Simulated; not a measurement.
Ideal-gas functions of AlFH2, SMILES `[F][AlH2]` at 600 K and 1 bar, from a frequency run at PBE0-D4/def2-TZVP.

Molar mass 48.0 g/mol, point group C2v (symmetry number 2), electronic degeneracy 1, moments of inertia 3.976, 34.109, 38.085 u Å². Harmonic wavenumbers (cm⁻¹, unscaled): 550, 624, 765, 846, 1962, 1975.

Use S(trans) = R[1.5 ln M + 2.5 ln T − 1.1517]; rotational temperatures θ = 24.2544 K / I; S(rot) = R[ln(√π/σ · √(T³/θAθBθC)) + 1.5]; for each mode x = 1.438777 ν̃/T, S = R[x/(eˣ − 1) − ln(1 − e⁻ˣ)] and H = RT x/(eˣ − 1); 1 cm⁻¹ = 0.0119627 kJ/mol; R = 8.31446 J/(mol·K).

**Question.** By hand: the entropy, in J/(mol·K).

**Answer.** Translation 171.7. Rotation: θ = 6.1002, 0.7111, 0.6368 K, giving 87.0. Vibration, mode by mode: 6.59, 5.70, 4.35, 3.73, 0.43, 0.42, in all 21.2. Electronic 0.0. Sum 279.9 J/(mol·K).

**Question.** By hand: H − E and G − E in kJ/mol, counted from the electronic energy.

**Answer.** Zero-point energy ½ × 6722 × 0.0119627 = 40.2; thermal vibration 8.3; translation, rotation and pV give 4 RT = 20.0. H − E = 68.5 kJ/mol, and G − E = 68.5 − 600 × 279.9/1000 = -99.4 kJ/mol.

Vibration gives 8 % of the entropy.

Wall-clock times of runs on this molecule (4 atoms): PBE0-D4/def2-TZVP relaxation, 1.4 s; PBE0-D4/def2-TZVP vibrational analysis, 3 s. They ran on 4 threads of Arm Neoverse V2. The hosts were shared, so the times are rough. The program was a development build.
